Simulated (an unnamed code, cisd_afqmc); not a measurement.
System: SiH3, charge 0, doublet. SiH3 (SMILES [SiH3], doublet).
B3LYP-D3(BJ)/def2-TZVP minimum from the unnamed code:
```
Si
H 1 1.4828
H 1 1.4828 2 111.02
H 1 1.4828 2 111.02 3 124.02
```
Charge 0, spin multiplicity 2.

Atomisation energy term by term, kcal/mol (programs: unnamed code, cisd_afqmc). Radicals and triplets start from unrestricted determinants; spin-orbit coupling is neglected. Correlated methods leave the cores frozen. Rows without X2C or -DK are non-relativistic. AFQMC is phaseless with a CISD trial state; ± is one standard error, without the phaseless bias. Outlying blocks are dropped, and bars are widened where a walk drifts. Over all cases where full CI ran beside it in this data, AFQMC minus full CI had a median of +0.1 mEh and passed +0.4 mEh in a tenth of the cases. CBS(X,Y): correlation extrapolated as X^-3, Hartree-Fock from the larger set (Q,5: extrapolated as (X+1)exp(-9√X)). A bracket is a step between two methods taken in the basis named. 'core' is core correlation in cc-pwCVTZ (1s frozen past Ne), 'X2C' scalar relativity in cc-pVTZ-DK, both at CCSD(T). Full CI freezes restricted core orbitals, also for open shells; the composite that ends in it estimates full CI at the basis-set limit. Where a partner has so few electrons that a lower coupled-cluster level is exact, that level stands in.

```
term                                                basis  kcal/mol
-----------------------  --------------------------------  --------
Hartree-Fock                 CBS(cc-pV(Q+d)Z,cc-pV(5+d)Z)    180.77
CCSD correlation             CBS(cc-pV(Q+d)Z,cc-pV(5+d)Z)     46.69
(T)                          CBS(cc-pV(Q+d)Z,cc-pV(5+d)Z)      0.74
CCSDT(Q) - CCSD(T)                            cc-pV(Q+d)Z      0.06
FCI - CCSDT(Q)                                cc-pV(D+d)Z      0.00
core correlation                                cc-pwCVTZ     -0.39
scalar relativity                         X2C, cc-pVTZ-DK     -0.58
minus zero-point energy  B3LYP-D3(BJ)/def2-TZVP, harmonic    -13.30
sum: D0                                                       214.0
```

The step beyond CCSD(T) by other levels: FCI in cc-pV(D+d)Z 0.12; CCSDTQ in cc-pV(D+d)Z 0.12; AFQMC/CISD in cc-pV(D+d)Z 0.29 ± 0.08; CCSDT(Q) in cc-pV(D+d)Z 0.13; AFQMC/CISD in cc-pV(T+d)Z 0.12 ± 0.11; CCSDT(Q) in cc-pV(T+d)Z 0.03 kcal/mol.
